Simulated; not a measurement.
Input:

Input:
```yaml
crystal:
  periodic: [false, false, false]
  atoms:
    - {symbol: B, position_ang: [-0.00000000, -0.00000000, -0.19866434]}
    - {symbol: H, position_ang: [0.00000000, 0.00000000, 0.99332168]}
basis:
  gaussian:
    orbitals: def2-TZVPD
hamiltonian:
  xc: {name: HSE06}
magnetization: {spin_polarized: true, initial_magnetization: 2}
output: {forces: true}
```

### Question
What final total energy does it print?

### Answer
-25.21247 Eh (HSE06/def2-TZVPD). The basis has 46 functions.

This is an excited triplet: at this geometry the singlet lies 1.31 eV lower at CCSD(T)/CBS(aug-cc-pVTZ,aug-cc-pVQZ).
